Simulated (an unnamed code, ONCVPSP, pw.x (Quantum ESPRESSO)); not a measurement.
**gallium (Ga): does the ONCV potential hold in the solid?**

* Element: gallium
* Generator: ONCVPSP 4.0.1.1 (patched build)
* Type: optimised norm-conserving Vanderbilt (ONCV)
* Functional: PBEsol
* Relativity: scalar-relativistic
* Frozen core: [Ar] 3d10
* Valence charge: 3
* Reference configuration: 4s2 4p1
* Partial waves: 4s: rc 2.00 bohr, ncon 4, nbas 7, qcut 3.7 1/bohr, 3 projectors, debl 1.4 Ha; 4p: rc 2.00 bohr, ncon 4, nbas 7, qcut 4.9 1/bohr, local
* Local potential: the p channel
* Core correction: none

Crystal test: bcc Ga in pw.x 7.5, no spin, 14³ k-points, Fermi–Dirac smearing 0.01 Ry, cutoffs 60/240 Ry. The reference is all-electron LAPW (unnamed code) with the same functional, mesh and smearing; V0 and B0 come from Birch–Murnaghan fits to the pressures at five volumes. Errors are pseudo minus all-electron; Δ is the rms difference of the E(V) curves that follow from these fits, minima aligned, over ±6 % about the mean V0. Mesh and smearing are coarse, so the numbers serve the comparison and aren't converged zero-temperature values; the lattice is a test structure that the element need not adopt.

All-electron: a0 = 3.298 Å (V0 = 17.94 Å³/atom), B0 = 59.1 GPa.

**Question.** How far does the potential miss the all-electron equation of state?

**Answer.** mean pressure error (GPa): -9.47. The pressure does not cross zero within the volumes sampled, so no fit is given. This is a poor potential for the solid. 

```
V (Å³/atom)  P all-electron (GPa)  P pseudo (GPa)
     17.214                  2.71           -8.61
     17.667                  0.93           -9.35
     18.120                 -0.58           -9.95
     18.573                 -1.88          -10.45
     19.026                 -2.99          -10.83
```

**Question.** At the middle volume, how do free energy and pressure move when the wave cutoff is lowered (ecutrho kept at four times it)?

**Answer.**

```json
{"cutoff (Ry)": "27", "shift of F (meV/atom)": "+12.8", "shift of P (GPa)": "-0.15"}
{"cutoff (Ry)": "36", "shift of F (meV/atom)": "+9.4", "shift of P (GPa)": "+0.04"}
{"cutoff (Ry)": "48", "shift of F (meV/atom)": "+4.9", "shift of P (GPa)": "-0.12"}
```

The run at the middle volume (104 k-points, 5 iterations) took about 8.1 s on one core of a shared host (Neoverse-V1, 32 threads, 247 GiB, load 16).
